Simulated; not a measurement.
Reaction (substitution at a C–C bond): `C=C(C)CS` + H–F → `C=C(C)F` + CH₃SH

Program: an electronic-structure code. Geometries: PBE0-D4/def2-TZVP. ΔE: electronic, gas phase. CCSD(T)/CBS is the MP2 limit (def2-TZVPP, def2-QZVPP) plus CCSD(T) − MP2 in def2-TZVPP, frozen cores. This one scheme is used for every species. Each species was taken in one conformer, which may not be the lowest.

```tsv
level	ΔE (kJ/mol)
SCS-MP2/def2-TZVPP	40.8
CCSD(T)/def2-TZVPP	38.5
```

Problem. What does CCSD(T)/CBS give? (Best estimate.)

Solution. The calculation gave: +42.7 kJ/mol. The listed levels differ from it by -1.9, -4.2 kJ/mol.

Largest T1 diagnostic among the species: 0.011.

The D4 term adds +14.5 kJ/mol with B3LYP and +8.2 kJ/mol with PBE0; it sums over pairs of atoms, weighted by their polarisabilities, and B3LYP, whose exchange is more repulsive, gets the larger term. In def2-TZVPP, CCSD(T) changes the Hartree–Fock value by +30.1 kJ/mol (the triples alone add +3.8 kJ/mol) and MP2 changes it by +43.3 kJ/mol.

B3LYP here is the variant with VWN-RPA as its local correlation; programs differ in this.

CCSD(T)/CBS has its own doubt, a few kJ/mol and more with outer-core shells, so smaller differences from it don't rank the levels.

Wall-clock times of runs on species here (2 to 13 atoms): PBE0-D4/def2-TZVPP single point (4 runs), 0.15 to 2.8 s each; CCSD(T)/def2-TZVPP single point (4 runs), 0.25 s to 3 min each. They ran on 2 to 4 threads of various Arm Neoverse and Intel Xeon processors (where recorded). Some hosts were shared, so the times are rough. The program was a development build.
